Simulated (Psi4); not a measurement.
**CAM-B3LYP/cc-pVDZ (sweep point 5) run of OCS (carbonyl sulfide)**

Aim: the vertical ionisation energy of OCS (carbonyl sulfide) at CAM-B3LYP/cc-pVDZ (sweep point 5), from 2 runs. 

Program for the calculation: Psi4 1.11.

4 further runs of the same task are left out: 4 set aside as unsound or not needed.

### Step 1. The system as given

OCS: 3 atoms, total charge 0, spin state singlet. SMILES: `O=C=S`. Geometry: relaxed at PBE0-D4/def2-TZVP.

Bond lengths: O1–C2 1.152 Å, C2–S3 1.558 Å. Angles: O1–C2–S3 180.0°.

### Step 2. The energy at CAM-B3LYP/cc-pVDZ (sweep point 5)

cos.in

```
memory 1600 mb

molecule {
  0 1
  O      0.921990     0.684410     0.582150
  C      0.096740     0.071800     0.061080
  S     -1.018720    -0.756210    -0.643230
  units angstrom
  symmetry c1
}

set {
  basis cc-pVDZ
  puream true
  scf_type pk
  dft_radial_points 75
  dft_spherical_points 302
}

E, wfn = energy("cam-b3lyp", return_wfn=True)
```

Started as:

```console
$ psi4 -i cos.in -o cos.out -n 1
```

cos.out:

```text
[...]
  Running in c1 symmetry.
[...]
  Nuclear repulsion =   79.654995893813862
[...]
  Multiplicity = 1
[...]
  Nalpha       = 15
  Nbeta        = 15
[...]
    Number of basis functions: 46
[...]
   @RKS iter   1:  -511.44306146160642   -3.23879e-01   9.08623e-03 DIIS/ADIIS
[...]
   @RKS iter   8:  -511.51130058691592   -2.71289e-08   5.81459e-07 DIIS
[...]
    Orbital Energies [Eh]
    ---------------------
    Doubly Occupied:
       1A    -88.980176     2A    -19.306457     3A    -10.430512
       4A     -8.045358     5A     -6.010935     6A     -6.003108
       7A     -6.003108     8A     -1.231360     9A     -0.908723
      10A     -0.623213    11A     -0.552182    12A     -0.552182
      13A     -0.534833    14A     -0.358431    15A     -0.358431
[...]
  @RKS Final Energy:  -511.51130058691592
   => Energetics <=
    Nuclear Repulsion Energy =             79.6549958938138616
    One-Electron Energy =                -861.8687073077478544
    Two-Electron Energy =                 300.6385356306016092
    DFT Exchange-Correlation Energy =     -29.9361248035835494
    Empirical Dispersion Energy =           0.0000000000000000
    VV10 Nonlocal Energy =                  0.0000000000000000
    Total Energy =                       -511.5113005869159224
[...]
 Multipole Moments:
 ------------------------------------------------------------------------------------
     Multipole            Electronic (a.u.)      Nuclear  (a.u.)        Total (a.u.)
 ------------------------------------------------------------------------------------
 L = 1.  Multiply by 2.5417464519 to convert [e a0] to [Debye]
 Dipole X            :         -0.0000036            0.0000003           -0.0000033
 Dipole Y            :          0.0000011           -0.0000001            0.0000010
 Dipole Z            :         -0.1465229           -0.0192484           -0.1657713
 Magnitude           :                                                    0.1657713
[...]
```

Wall time 6 s (1 thread of Intel Xeon at 2.70GHz, shared host); peak memory 0.39 GiB.

### Step 3. The doublet cation at the same level

input.inp

```
memory 1600 mb

molecule {
  1 2
  O      0.921990     0.684410     0.582150
  C      0.096740     0.071800     0.061080
  S     -1.018720    -0.756210    -0.643230
  units angstrom
  symmetry c1
}

set globals {
  basis                cc-pVDZ
  reference            uks
  puream               true
  scf_type             pk
  dft_radial_points    75
  dft_spherical_points 302
  maxiter              100
}

energy_value, wavefunction = energy("cam-b3lyp", return_wfn=True)
print_variables()
```

Started as:

```console
$ psi4 -n 1 input.inp input.out
```

input.out:

```text
[...]
  Running in c1 symmetry.
[...]
  Nuclear repulsion =   79.654995893813862
[...]
  Multiplicity = 2
[...]
  Nalpha       = 15
  Nbeta        = 14
[...]
    Number of basis functions: 46
[...]
   @UKS iter   1:  -511.03272687243521    8.64552e-02   8.12460e-03 DIIS/ADIIS
[...]
   @UKS iter  10:  -511.09841634148023   -8.42055e-08   8.83922e-07 DIIS
[...]
   @S^2 Observed:                7.663205095E-01
[...]
    Orbital Energies [Eh]
    ---------------------
    Alpha Occupied:
       1A    -89.346419     2A    -19.632592     3A    -10.727802
       4A     -8.407213     5A     -6.376868     6A     -6.369624
       7A     -6.359986     8A     -1.536486     9A     -1.249985
      10A     -0.918816    11A     -0.859999    12A     -0.851244
      13A     -0.843597    14A     -0.708308    15A     -0.670467
    Alpha Virtual:
      16A     -0.277744    17A     -0.262723    18A     -0.171491
      19A     -0.009481    20A      0.201036    21A      0.208385
      22A      0.225483    23A      0.259138    24A      0.274728
      25A      0.289404    26A      0.294204    27A      0.295319
[...]
  @UKS Final Energy:  -511.09841634148023
   => Energetics <=
    Nuclear Repulsion Energy =             79.6549958938138616
    One-Electron Energy =                -852.1427576491068976
    Two-Electron Energy =                 291.1016831671893215
    DFT Exchange-Correlation Energy =     -29.7123377533764987
    Empirical Dispersion Energy =           0.0000000000000000
    VV10 Nonlocal Energy =                  0.0000000000000000
    Total Energy =                       -511.0984163414802310
[...]
 Multipole Moments:
 ------------------------------------------------------------------------------------
     Multipole            Electronic (a.u.)      Nuclear  (a.u.)        Total (a.u.)
 ------------------------------------------------------------------------------------
 L = 1.  Multiply by 2.5417464519 to convert [e a0] to [Debye]
 Dipole X            :          0.0000003            0.0000003            0.0000005
 Dipole Y            :         -0.0000010           -0.0000001           -0.0000011
 Dipole Z            :         -0.6029794           -0.0192484           -0.6222278
 Magnitude           :                                                    0.6222278
[...]
```

Run time: 7.5 s. Hardware: 1 thread of Intel Xeon at 2.70GHz, shared host; peak memory 0.39 GiB.

### Step 4. What came out

At CAM-B3LYP/cc-pVDZ (sweep point 5):

| quantity | value |
| --- | --- |
| singlet OCS: total energy | -511.51130 Eh |
| singlet OCS: dipole moment | 0.42 D |
| singlet OCS: HOMO energy | -9.75 eV |
| singlet OCS: LUMO energy | 0.73 eV |
| singlet OCS: HOMO–LUMO gap | 10.49 eV |
| doublet cation: total energy | -511.09842 Eh |
| doublet cation: HOMO energy (highest over α and β) | -17.87 eV |
| doublet cation: LUMO energy (lowest over α and β) | -12.71 eV |
| doublet cation: ⟨S²⟩ | 0.766 |
| vertical ionisation energy (to the doublet cation) | 11.235 eV |

What this shows: Removing an electron at fixed nuclei costs 11.24 eV (1084 kJ/mol). The negative HOMO energy of the first species, 9.75 eV, lies 1.48 eV below that difference.
